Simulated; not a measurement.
**Insertion of a multiple bond into an element–hydrogen or element–carbon bond (the π bond opens)**

Start structure (CH$_{7}$NSi, singlet), relaxed at PBE0-D4/def2-TZVP:

Si1  (-0.104, -1.640, -0.785)
H2  (0.672, -0.524, -1.380)
H3  (0.049, -2.813, -1.697)
H4  (0.437, -2.029, 0.539)
H5  (-1.548, -1.315, -0.708)
N6  (-0.293, 0.834, 0.937)
C7  (0.330, 1.862, 0.558)
H8  (-0.790, 0.995, 1.812)
H9  (0.903, 1.814, -0.371)
H10  (0.343, 2.816, 1.095)
(Å)

The step: CH₃N ([CH2][NH]) + SiH₄ → CH₇NSi ([CH3][NH][SiH3]); bonds formed: Si1–N6, H2–C7; bonds broken: Si1–H2. Program: an electronic-structure code. Basis: def2-TZVPP and def2-QZVPP. Cores are frozen in the correlated methods. Extrapolation: Hartree–Fock as exp(−7.88 √X), correlation as X^−2.97. Energies below are by CCSD(T) at an estimated basis limit (MP2 extrapolated from triple and quadruple zeta, plus CCSD(T) − MP2 in triple zeta).

(1) What are the electronic barrier and the energy of the step, from the start structure to the end structure? (An estimate is asked for; the value comes from the calculation.)

No T1 diagnostic of these runs exceeds 0.024.

## Answers

(1) The calculation gives: Barrier 207.6 kJ/mol; step energy -154.1 kJ/mol (downhill); reverse barrier, their difference, 361.7 kJ/mol. Barrier and step energy count from the start structure, the reverse barrier from the end structure.

The saddle point: One imaginary mode of 926i cm⁻¹.
```
  pair  start (Å)  saddle (Å)  end (Å)
Si1–N6       3.02        1.83     1.72
 H2–C7       3.09        1.99     1.10
Si1–H2       1.48        1.76     3.28
```

Zero-point energy (harmonic, PBE0-D4): ZPE is 192.0 kJ/mol at the start and 190.1 kJ/mol at the saddle, so the barrier goes from 207.6 to 205.7 kJ/mol.

Labels in which every atom is bracketed show which atoms are joined, not bond orders.

For scale, one of the runs: CCSD(T)/def2-TZVPP, 202 basis functions, launched by `dft run in.yaml --threads 2 --pin off --events-out ev --progress --plain --max-ram 4352MiB`. Hardware: 2 CPU threads of an Arm Neoverse V2, shared host. Wall time 51 s; peak host memory 2.5 GiB.
